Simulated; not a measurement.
## Hexagonal-diamond Si (model structure): properties by level of theory

| level (code) | equilibrium lattice constant a (Å) | lattice parameter c (Å) |
|---|---|---|
| LDA | 3.802 | 6.289 |
| PBE | 3.851 | 6.366 |
| PBEsol | 3.825 | 6.324 |
| r²SCAN | 3.832 | 6.342 |
| HSE06 | 3.833 | 6.327 |

The program's density-functional and Hartree–Fock values are scalar-relativistic unless marked +SOC, with PAW data made under PBE.

Static lattice: no zero-point or thermal effects.

A model structure was made by putting elements into a prototype or built by hand; it is no filed structure, need not be a known phase, and can be a saddle point held by its symmetry.

The program is an electronic-structure code.
